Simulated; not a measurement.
Wavefunction ladder for C₃H₄O₂, SMILES `O=C1CCO1`

```csv
atom,x (Å),y (Å),z (Å)
O1,-0.179,-1.447,1.835
C2,-0.197,-0.762,0.871
C3,0.679,0.293,0.220
C4,-0.428,0.316,-0.829
O5,-1.160,-0.703,-0.094
H6,0.806,1.194,0.818
H7,1.651,-0.079,-0.103
H8,-1.011,1.234,-0.896
H9,-0.161,-0.045,-1.822
```

Total charge 0; spin multiplicity 1. The structure was optimised at the PBE0-D4/def2-TZVP level. Frozen core, restricted reference, the Gaussian-basis code of the program. CBS rows extrapolate triple and quadruple zeta; past MP2 they add the triple-zeta difference.

```
     basis     HF (Eh)  MP2 corr.
  def2-SVP  -265.43449   -0.75887
def2-TZVPP  -265.75020   -0.94446
def2-QZVPP  -265.76203   -1.01233
```

(1) Estimate the CCSD correlation energy and the (T) correction in each basis where they were run (hartree).

Results:

(1) 
| basis | CCSD corr. | (T) |
| --- | --- | --- |
| def2-SVP | -0.78800 | -0.02620 |
| def2-TZVPP | -0.96148 | -0.04256 |
| CBS(def2) | -1.07963 | as TZ |

Wall-clock times of runs on this molecule (9 atoms): PBE0-D4/def2-SVP single point, 0.7 s; PBE0-D4/def2-QZVPP single point, 3.8 s; MP2/def2-QZVPP single point, 13 s; PBE0-D4/def2-TZVP vibrational analysis, 71 s. They ran on 4 threads of Arm Neoverse V1. The hosts were shared with other jobs. The program was a development build.
